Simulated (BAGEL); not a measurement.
# SiH2F2 (SMILES F[SiH2]F): HF/STO-3G (density fitting with cc-pvqz-jkfit)

Aim: the vertical electron affinity of SiH2F2 at HF/STO-3G (density fitting with cc-pvqz-jkfit), from 2 runs. 

The results are computed with BAGEL 1.2.2.

2 further runs of the same task are left out: 2 set aside as unsound or not needed.

### 1 The structure to begin with

The species is SiH2F2 (5 atoms), meant as a singlet with charge 0. As SMILES, `F[SiH2]F`. The coordinates come from a PBE0-D4/def2-TZVP relaxation.

Bond lengths: F1–Si2 1.586 Å, Si2–F3 1.586 Å, Si2–H4 1.474 Å, Si2–H5 1.474 Å. Angles: F1–Si2–F3 108.0°, F1–Si2–H4 108.5°, F1–Si2–H5 108.5°, F3–Si2–H4 108.5°, F3–Si2–H5 108.5°, H4–Si2–H5 114.6°.

### 2 The energy at HF/STO-3G (density fitting with cc-pvqz-jkfit)

input.json

```json
{ "bagel": [

{
  "title": "molecule",
  "basis": "sto-3g",
  "df_basis": "cc-pvqz-jkfit",
  "angstrom": true,
  "geometry": [
    { "atom": "F", "xyz": [   -1.079010,    0.538200,    0.980720 ] },
    { "atom": "Si", "xyz": [   -0.005220,   -0.000540,   -0.054090 ] },
    { "atom": "F", "xyz": [    1.247630,   -0.520590,    0.766910 ] },
    { "atom": "H", "xyz": [   -0.590470,   -1.138740,   -0.786300 ] },
    { "atom": "H", "xyz": [    0.427070,    1.121680,   -0.907250 ] }
  ]
},
{ "title": "hf" },
{ "title": "print", "file": "orbitals.molden", "orbitals": true }

]}
```

The run is started by

```bash
$ BAGEL_NUM_THREADS=1 BAGEL input.json > input.out
```

The program printed:

```text
* using 1 threads per process

  ===============================================================
  ===============================================================

  *** Geometry ***

  { "atom" : "F", "xyz" : [     -2.039033,      1.017051,      1.853292 ] },
  { "atom" : "Si", "xyz" : [     -0.009864,     -0.001020,     -0.102215 ] },
  { "atom" : "F", "xyz" : [      2.357679,     -0.983773,      1.449250 ] },
  { "atom" : "H", "xyz" : [     -1.115827,     -2.151907,     -1.485892 ] },
  { "atom" : "H", "xyz" : [      0.807045,      2.119668,     -1.714454 ] },

  Number of auxiliary basis functions:      462

  Since a DF basis is specified, we compute 2- and 3-index integrals:
    o Being stored without compression. Storage requirement is 0.002 GB

  Number of basis functions:       21
  Number of electrons      :       34

    * METHOD: MOLECULE                             0.12

  *** RHF ***

  === Nuclear Repulsion ===
   118.7419306934

      * DIIS with orbital gradients will be used.

  === RHF iteration (sto-3g) ===
      0       -482.78687617          0.02056800           0.01
      1       -482.86537907          0.00338441           0.01
      2       -482.86790980          0.00107090           0.01
      3       -482.86831289          0.00014818           0.01
      4       -482.86832013          0.00001607           0.01
      5       -482.86832019          0.00000219           0.01
      6       -482.86832019          0.00000064           0.01
      7       -482.86832020          0.00000014           0.01
      8       -482.86832020          0.00000002           0.01
      9       -482.86832020          0.00000000           0.01
    * SCF iteration converged.

    * Permanent dipole moment:
           (    0.047532,     0.004953,     0.492591) a.u.

    * METHOD: HF                                   0.14

    * METHOD: PRINT                                0.00

  ===============================================================
```

It took 0.42 s on 1 thread of Arm Neoverse V2, shared host.

### 3 The doublet anion

Edit input.json of step 2 so:

```diff
@@ -6,3 +6,3 @@
   "df_basis": "cc-pvqz-jkfit",
-  "angstrom": true,
+  "angstrom": "true",
   "geometry": [
@@ -15,4 +15,4 @@
 },
-{ "title": "hf" },
-{ "title": "print", "file": "orbitals.molden", "orbitals": true }
+{ "title": "uhf", "charge": -1, "nopen": 1 },
+{ "title": "print", "file": "orbitals.molden", "orbitals": "true" }
```

The run is started by

```bash
$ BAGEL_NUM_THREADS=1 BAGEL input.json > input.out
```

The program printed:

```text
* using 1 threads per process

  ===============================================================
  ===============================================================

  *** Geometry ***

  { "atom" : "F", "xyz" : [     -2.039033,      1.017051,      1.853292 ] },
  { "atom" : "Si", "xyz" : [     -0.009864,     -0.001020,     -0.102215 ] },
  { "atom" : "F", "xyz" : [      2.357679,     -0.983773,      1.449250 ] },
  { "atom" : "H", "xyz" : [     -1.115827,     -2.151907,     -1.485892 ] },
  { "atom" : "H", "xyz" : [      0.807045,      2.119668,     -1.714454 ] },

  Number of auxiliary basis functions:      462

  Since a DF basis is specified, we compute 2- and 3-index integrals:
    o Being stored without compression. Storage requirement is 0.002 GB

  Number of basis functions:       21
  Number of electrons      :       34

    * METHOD: MOLECULE                             0.12

  *** Open-shell HF ***

  === Nuclear Repulsion ===
   118.7419306934

      * DIIS with orbital gradients will be used.

  === UHF iteration (sto-3g) ===
      0       -482.33688160          0.03085735           0.02
      1       -482.39311981          0.00453805           0.02
      2       -482.39662434          0.00162753           0.02
      3       -482.39843000          0.00117010           0.02
      4       -482.39986091          0.00089636           0.02
      5       -482.40185053          0.00058181           0.02
      6       -482.40346533          0.00025847           0.02
      7       -482.40340704          0.00030593           0.02
      8       -482.40364403          0.00014337           0.02
      9       -482.40365208          0.00003608           0.02
     10       -482.40365252          0.00001548           0.02
     11       -482.40365254          0.00000164           0.02
     12       -482.40365254          0.00000053           0.02
     13       -482.40365254          0.00000005           0.02
     14       -482.40365254          0.00000002           0.02
     15       -482.40365254          0.00000002           0.02
     16       -482.40365254          0.00000002           0.02
     17       -482.40365254          0.00000001           0.02
    * SCF iteration converged.

    * S^2 (UHF) is 0.7764

    * Permanent dipole moment:
           (   -0.104444,    -0.010943,    -1.082692) a.u.

    * METHOD: UHF                                  0.41

    * METHOD: PRINT                                0.00

  ===============================================================
```

Wall time 0.7 s (1 thread of Arm Neoverse V2, shared host).

### 4 Summary of results

At HF/STO-3G (density fitting with cc-pvqz-jkfit):

| quantity | value |
| --- | --- |
| singlet SiH2F2: total energy | -482.86832 Eh |
| singlet SiH2F2: dipole moment | 1.26 D |
| singlet SiH2F2: HOMO energy | -10.35 eV |
| singlet SiH2F2: LUMO energy | 13.01 eV |
| singlet SiH2F2: HOMO–LUMO gap | 23.37 eV |
| doublet anion: total energy | -482.40365 Eh |
| doublet anion: ⟨S²⟩ | 0.776 |
| vertical electron affinity (to the doublet anion) | -12.644 eV |

**Reading.** The anion lies 12.64 eV (1220 kJ/mol) above the neutral: the electron isn't bound at this level, and such a value depends on the basis. Without diffuse functions anions come out too high. Hartree–Fock misses the correlation that binds many anions. In a minimal basis such a difference can be off by several eV, whatever the method.
